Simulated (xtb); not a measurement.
# CH4BN (SMILES [H]/N=C/B) at GFN2-xTB

Aim: the energy change on altering one bond length of CH4BN at GFN2-xTB, from 2 runs. 

The results are computed with xtb 6.7.1 later snapshot.

13 further runs of the same task are left out: 13 set aside as unsound or not needed.

## 1. The system as given

CH4BN has 7 atoms, charge 0, and is taken as a singlet. SMILES: `[H]/N=C/B`. The shape is that of a GFN2-xTB optimisation.

Bond lengths: B1–C2 1.569 Å, C2–N3 1.266 Å, B1–H4 1.164 Å, B1–H5 1.168 Å, C2–H6 1.104 Å, N3–H7 1.022 Å. Angles: B1–C2–N3 120.2°, B1–C2–H6 118.7°, N3–C2–H6 121.1°, C2–B1–H4 118.9°, C2–B1–H5 119.4°, C2–N3–H7 116.1°, H4–B1–H5 121.7°.

## 2. Energy and forces at GFN2-xTB

xtb.inp reads:

```
$chrg 0
$spin 0
$end
```

in.coord reads:

```
$coord angs
    -0.9006400     0.3491100    -0.6229400  B
     0.3340300     0.0822000     0.3074700  C
     0.8728600    -1.0626000     0.3373100  N
    -1.2878900    -0.5105000    -1.3055700  H
    -1.4068100     1.4012000    -0.6147400  H
     0.7163300     0.9084300     0.9326400  H
     1.6721100    -1.1678500     0.9658300  H
$end
```

The run is started by

```sh
xtb in.coord --grad --gfn 2 --input xtb.inp > in.out
```

What it wrote:

```text
* xtb version 6.7.1
[...]
          :  # basis functions                  16          :
[...]
          :  # electrons                        16          :
[...]
          :  Hamiltonian                  GFN2-xTB          :
[...]
          :  net charge                          0          :
          :  unpaired electrons                  0          :
[...]
   *** convergence criteria satisfied after 11 iterations ***
[...]
         ::                     SUMMARY                     ::
         :::::::::::::::::::::::::::::::::::::::::::::::::::::
         :: total energy              -8.263080581230 Eh    ::
         :: gradient norm              0.000289081994 Eh/a0 ::
         :: HOMO-LUMO gap              1.684279183968 eV    ::
         ::.................................................::
         :: SCC energy                -8.375556257912 Eh    ::
         :: -> isotropic ES            0.023918660280 Eh    ::
         :: -> anisotropic ES          0.004455920596 Eh    ::
         :: -> anisotropic XC          0.011178123022 Eh    ::
         :: -> dispersion             -0.002278787173 Eh    ::
         :: repulsion energy           0.112475676682 Eh    ::
         :: add. restraining           0.000000000000 Eh    ::
         :: total charge              -0.000000000000 e     ::
         :::::::::::::::::::::::::::::::::::::::::::::::::::::
[...]
         8        2.0000           -0.3740526             -10.1785 (HOMO)
         9                         -0.3121565              -8.4942 (LUMO)
[...]
     #   Z          covCN         q      C6AA      α(0)
     1   5          2.784     0.241    17.716     7.037
     2   6          2.733     0.024    27.447     8.577
     3   7          1.774    -0.270    27.818     7.810
     4   1          0.941    -0.056     4.229     3.215
     5   1          0.940    -0.078     4.843     3.441
     6   1          0.923    -0.002     3.086     2.747
     7   1          0.860     0.140     1.471     1.900
[...]
     #   Z sym  total        # sym  WBO       # sym  WBO       # sym  WBO
 ---------------------------------------------------------------------------
     1   5      3.088 --     2      1.012     4      0.988     5      0.985
     2   6      3.923 --     3      1.956     1      1.012     6      0.953
     3   7      3.031 --     2      1.956     7      0.954
     4   1      0.997 --     1      0.988
     5   1      0.994 --     1      0.985
     6   1      1.000 --     2      0.953
     7   1      0.980 --     3      0.954
 ---------------------------------------------------------------------------
[...]
molecular dipole:
                 x           y           z       tot (Debye)
 q only:       -0.056       0.240       0.039
   full:        0.193       0.552       0.365       1.752
molecular quadrupole (traceless):
[...]
          | TOTAL ENERGY               -8.263080581230 Eh   |
          | GRADIENT NORM               0.000289081994 Eh/α |
          | HOMO-LUMO GAP               1.684279183968 eV   |
           -------------------------------------------------
[...]
```

Standard error:

```text
normal termination of xtb
```

Wall time 0.022 s (1 thread of Arm Neoverse V1, shared host).

## 3. The distorted shape

mol.xyz reads:

```xyz
7

B     -0.647565    -0.176915    -0.627040
C      0.587105    -0.443825     0.303370
N      1.125935    -1.588625     0.333210
H     -1.034815    -1.036525    -1.309670
H     -1.406810     1.401200    -0.614740
H      0.969405     0.382405     0.928540
H      1.925185    -1.693875     0.961730
```

The run is started by

```sh
xtb mol.xyz -c 0 --grad --json | tee mol.out
```

What it wrote, shortened:

```text
* xtb version 6.7.1
[...]
          :  # basis functions                  16          :
[...]
          :  # electrons                        16          :
[...]
          :  Hamiltonian                  GFN2-xTB          :
[...]
          :  net charge                          0          :
          :  unpaired electrons                  0          :
[...]
   *** convergence criteria satisfied after 12 iterations ***
[...]
         ::                     SUMMARY                     ::
         :::::::::::::::::::::::::::::::::::::::::::::::::::::
         :: total energy              -8.204759771807 Eh    ::
         :: gradient norm              0.089221688047 Eh/a0 ::
         :: HOMO-LUMO gap              1.604720879228 eV    ::
         ::.................................................::
         :: SCC energy                -8.305367550019 Eh    ::
         :: -> isotropic ES            0.022297484472 Eh    ::
         :: -> anisotropic ES          0.004021090054 Eh    ::
         :: -> anisotropic XC          0.013884567034 Eh    ::
         :: -> dispersion             -0.002913454649 Eh    ::
         :: repulsion energy           0.100607778212 Eh    ::
         :: add. restraining           0.000000000000 Eh    ::
         :: total charge               0.000000000000 e     ::
         :::::::::::::::::::::::::::::::::::::::::::::::::::::
[...]
         8        2.0000           -0.3823492             -10.4043 (HOMO)
         9                         -0.3233768              -8.7995 (LUMO)
[...]
molecular dipole:
                 x           y           z       tot (Debye)
 q only:        0.159      -0.094       0.083
   full:        0.388       0.231       0.396       1.526
molecular quadrupole (traceless):
[...]
          | TOTAL ENERGY               -8.204759771807 Eh   |
          | GRADIENT NORM               0.089221688047 Eh/α |
          | HOMO-LUMO GAP               1.604720879228 eV   |
           -------------------------------------------------
[...]
```

Standard error:

```text
normal termination of xtb
```

Wall time 0.022 s (1 thread of Arm Neoverse V1, shared host).

## 4. Outcome

Level: GFN2-xTB.

```
                                                         quantity         value
                                        first shape: total energy   -8.26308 Eh
                                       first shape: dipole moment        1.75 D
                                         first shape: HOMO energy     -10.18 eV
                                         first shape: LUMO energy      -8.49 eV
                                       first shape: HOMO–LUMO gap       1.68 eV
                                   first shape: dispersion energy  -5.98 kJ/mol
                            first shape: largest force on an atom    0.007 eV/Å
                      first shape: mean polarisability (D4 model)    34.7 bohr³
                                    distorted shape: total energy   -8.20476 Eh
                                   distorted shape: dipole moment        1.53 D
                                     distorted shape: HOMO energy     -10.40 eV
                                     distorted shape: LUMO energy      -8.80 eV
                                   distorted shape: HOMO–LUMO gap       1.60 eV
                               distorted shape: dispersion energy  -7.65 kJ/mol
                        distorted shape: largest force on an atom    3.590 eV/Å
                  distorted shape: mean polarisability (D4 model)    44.5 bohr³
energy change with the B1–H5 bond stretched from 1.168 to 1.751 Å      1.587 eV
```

With the B1–H5 bond stretched from 1.168 to 1.751 Å the energy rises by 1.59 eV (37 kcal/mol). Mulliken charges (first shape) run from -0.27 on N3 to +0.24 on B1. Mulliken charges (distorted shape) run from -0.26 on N3 to +0.26 on B1.
